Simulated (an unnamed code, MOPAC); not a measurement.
Size of the dipole moment: 6 cases among fluorocarbons and fluorinated organics, in D, species as SMILES. Conventions: non-relativistic; six Cartesian d functions in 6-31G* and its kin unless marked 5d; no dispersion term unless named; spin-orbit terms left out. First-principles rows: single points at B3LYP-D3(BJ) geometries (unnamed code). Semi-empirical rows: dipoles at the shared geometry.

Measured values: NIST CCCBDB, as tabulated in the package chemicals; dipoles are vibrational averages. 

```tsv
species	atoms	measured	error of PBE/6-31G* (unnamed code)	error of PM3 (MOPAC)	error of PBE/STO-3G (unnamed code)	error of B3LYP/6-31+G* (unnamed code)
FCF	5	1.97	-0.39	-0.25	-1.17	0.13
FC(F)F [fluoroform]	5	1.65	-0.37	-0.08	-1.02	0.07
C=CF [fluoroethene]	6	1.43	-0.34	-0.03	-1.06	0.12
CC(F)F [1,1-difluoroethane]	8	2.27	-0.44	-0.25	-1.26	0.16
FCC [fluoroethane]	8	1.96	-0.33	-0.27	-1.05	0.17
C(F)(F)(F)C [1,1,1-trifluoroethane]	8	2.32	-0.41	-0.21	-1.31	0.14
```

```tsv
level	cases	mean signed error	mean absolute error	median absolute error	largest absolute error
PBE/6-31G* (unnamed code)	6	-0.380	0.380	0.380	0.44
PM3 (MOPAC)	6	-0.182	0.182	0.230	0.27
PBE/STO-3G (unnamed code)	6	-1.145	1.145	1.115	1.31
B3LYP/6-31+G* (unnamed code)	6	0.132	0.132	0.135	0.17
```

PBE/6-31G* lies above in 0 of 6 cases and within 0.1 D in 0; mean signed error -0.380 D, mean absolute 0.380 D (0.367 over the 3 cases of up to 6 atoms, 0.393 over the larger). These figures hold for the species listed.

How the rows were picked: cases drawn at random among the computed members of the class that have a tabulated value. The batch they came from held 8 cases of this property in the class: 6 with a tabulated value, 0 with clean coupled cluster alone, 2 with neither, which enter no statistics. The levels are drawn from those run on every case listed, the commonest habits more often. No case is left out for the size of its miss. Left out are saddle points of the reference geometry, anions that the best level run finds unbound, excited spin states, species near biochemistry, 298 K rows of species without real B3LYP wavenumbers, cases with under five habitual levels, runs that failed or that the program found above a lower state of the same kind, table entries that another table contradicts, and a share of species set aside by lot.
